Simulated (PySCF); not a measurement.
## Telling isomers of C4H11P apart by NMR

All values are calculated (PySCF 2.14.0 with density-fitted response routines): coordinates at the GFN2-xTB level, σ from GIAO-PBE0/pcSseg-1. Non-relativistic Hamiltonian, single conformer, in vacuum, rapidly exchanging positions averaged.

δ = σ(ref) − σ, references computed at the same level: TMS for 1H and 13C. Splittings of carbon signals by F and P are missing where no couplings were computed. Where no couplings were computed, multiplicities follow the n + 1 count of equivalent neighbours, and m marks all less simple cases (inequivalent or close neighbours, rings, F or P nearby). Shifts are as computed. Against solution values, carbons near 30 ppm lie about +3 ppm off and those near 130 ppm about +5 ppm. Of 1309 compounds with measured shifts, 239 miss one by over three times the rms of a fit or turn the order of signals round; such compounds aren't used in these exercises.

(1) Tabulate the signals of `CCPCC`, `C=P(C)(C)C` and their relative energies.

(2) What is the quickest way to tell CCPCC from C=P(C)(C)C?

Results:

(1) 
```tsv
SMILES	carbon types	δC	δH	E rel. (kcal/mol)
CCPCC	2×CH2 2×CH3	23.2, 14.5	2.87 (m, 1H), 1.66 (m, 4H), 1.23 (m, 6H)	0.0
C=P(C)(C)C	1×CH2 3×CH3	22.5, -0.1	1.30 (m, 9H), -0.23 (m, 2H)	27.8
```

Energies are electronic energies at PBE0/pcSseg-1 on these geometries, without zero-point or thermal terms, each for the one conformer computed, which needn't be the lowest.

(2) Both give the same number of carbon signals, but DEPT or the intensities differ. The first has an sp3 CH2 bonded to P at 23.2 ppm, the second a carbon double-bonded to a heavier main-group atom (CH2) at -0.1 ppm. Their most deshielded carbons lie at 23.2 and 22.5 ppm. In the proton spectra the most deshielded non-exchanging signals are 2.87 (m, 1H) and 1.30 (m, 9H).

Run times: of two timed runs behind this (PBE0/pcSseg-1 NMR shielding; inputs of 16 atoms), the shorter took 12 s of wall time and the longer 16 s, on one thread (processor not recorded).
